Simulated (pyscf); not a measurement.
Structures and frequencies: ωB97X-D3(BJ)/def2-SVP in PySCF.

Q: Estimate by transition-state theory (the high-pressure limit) the rate constant of oxirane + OH• -> •O–CH₂–CH₂–OH (doublet surface; C–O broken, C–O formed) at 298 K, with ωB97M-D3(BJ)/def2-TZVP energies (ideal gas, 1 atm, RRHO with modes under 100 cm⁻¹ raised to 100, one conformer, R ln 2 for chiral ones without a mode under 150 cm⁻¹; no tunnelling).

A: The electronic barrier is 13.2 kcal/mol and the thermal terms add +9.1, so ΔG‡ = 22.4 kcal/mol. With k_BT/h = 6.21e+12 s⁻¹ and RT = 0.592 kcal/mol, and a volume of 4.06e-20 cm³ per molecule at 1 atm, k = 1.0e-23 cm³ molecule⁻¹ s⁻¹. The product is born with the 53 kcal/mol of the reverse barrier and needs collisions to keep. Wigner's tunnelling factor for 1002i cm⁻¹ would be 1.97, likely too low at so high a frequency. A shift of 1 kcal/mol in the barrier changes k by a factor 5.4. On the product side the descent ends in a point that may be a rotor saddle (no frequency run), 2.4 kcal/mol over the lowest minimum found and 51.5 kcal/mol under the saddle at ωB97X-D3(BJ)/def2-TZVP. From the product side, H₂C=O + •H₂C–OH lies, by one bond made or cut, 39.0 kcal/mol under this saddle at ωB97M-D3(BJ)/def2-TZVP. The same reactants have a lower exit, to cyclic C₂H₃O (SMILES [CH]1CO1) [doublet] + H₂O (barrier +2.2 kcal/mol at ωB97M-D3(BJ)/def2-TZVP, against +13.2 kcal/mol here). oxirane lies 26.8 kcal/mol over its isomer H₃C–CH=O (electronic energy, ωB97M-D3(BJ)/def2-TZVP). •O–CH₂–CH₂–OH lies 10.6 kcal/mol over its isomer H₃C–CH(O•)–OH (electronic energy, ωB97M-D3(BJ)/def2-TZVP). One saddle was located; it need not be the lowest between these sides. Left out: orbital degeneracy and the spin-orbit lowering of OH.
